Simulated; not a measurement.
Two structures of C2H6FNO, closed shell, reached by relaxing down either side of one saddle point (PBE0-D4/def2-TZVP). Energies are electronic, without zero-point energy. Program: an electronic-structure code. Basis: def2-TZVPP and def2-QZVPP. Cores are frozen in the correlated methods. Extrapolation: Hartree–Fock as exp(−7.88 √X), correlation as X^−2.97. First:

| atom | x (Å) | y (Å) | z (Å) |
| --- | --- | --- | --- |
| H1 | 0.2174 | -0.4896 | 1.5579 |
| C2 | 0.4882 | -0.7590 | 0.5375 |
| C3 | -0.2565 | 0.1286 | -0.4161 |
| N4 | -0.7962 | -0.4586 | -1.4974 |
| O5 | -0.3614 | 1.3376 | -0.2413 |
| H6 | 0.2358 | 1.8755 | 1.1163 |
| F7 | 0.6130 | 2.0743 | 1.9724 |
| H8 | 1.5568 | -0.5597 | 0.4298 |
| H9 | 0.3044 | -1.8195 | 0.3664 |
| H10 | -1.2828 | 0.1150 | -2.1653 |
| H11 | -0.7187 | -1.4447 | -1.6601 |

Second:

| atom | x (Å) | y (Å) | z (Å) |
| --- | --- | --- | --- |
| H1 | 0.0319 | 0.2574 | 1.7623 |
| C2 | 0.7125 | -0.7502 | 0.3326 |
| C3 | 0.0328 | 0.0445 | -0.5323 |
| N4 | -0.8694 | -0.3784 | -1.4499 |
| O5 | 0.1785 | 1.3787 | -0.5889 |
| H6 | 0.5065 | 1.6880 | 0.2658 |
| F7 | -0.0629 | 1.0582 | 2.2781 |
| H8 | 1.6366 | -0.3944 | 0.7698 |
| H9 | 0.5259 | -1.8148 | 0.3453 |
| H10 | -1.5961 | 0.2663 | -1.7099 |
| H11 | -1.0963 | -1.3553 | -1.4729 |

(1) Which bonds change from the first to the second?

(2) Give the saddle point's structure and its height above each. (An estimate is asked for; the value comes from the calculation.)

No T1 diagnostic of these runs exceeds 0.015.

Answers

(1) C₂H₅NO (CC(N)=O) + HF → C₂H₅NO (C=C(N)O) + HF; bonds formed: H1–F7, O5–H6; bonds broken: H1–C2, H6–F7.

(2) The calculation gives: 38.89 kcal/mol above the first and 9.73 kcal/mol above the second (CCSD(T) at an estimated basis limit (MP2 extrapolated from triple and quadruple zeta, plus CCSD(T) − MP2 in triple zeta)).
```
11
angstrom
H 0.2842 0.1601 1.5698
C 0.5701 -0.7059 0.5183
C -0.0718 0.0881 -0.4569
N -0.8548 -0.3836 -1.4214
O -0.0044 1.3897 -0.3967
H 0.2000 1.5983 0.5829
F 0.2388 1.2303 2.0393
H 1.6339 -0.4924 0.6114
H 0.3367 -1.7652 0.5057
H -1.4343 0.2487 -1.9467
H -0.8985 -1.3680 -1.6056
```

For scale, one of the runs: CCSD(T)/def2-TZVPP, 239 basis functions (an equivalent command: `dft run in.yaml --threads 4`). Time: 2.5 min of wall clock on 4 CPU threads; the host was shared. Peak host memory: 5 GiB.
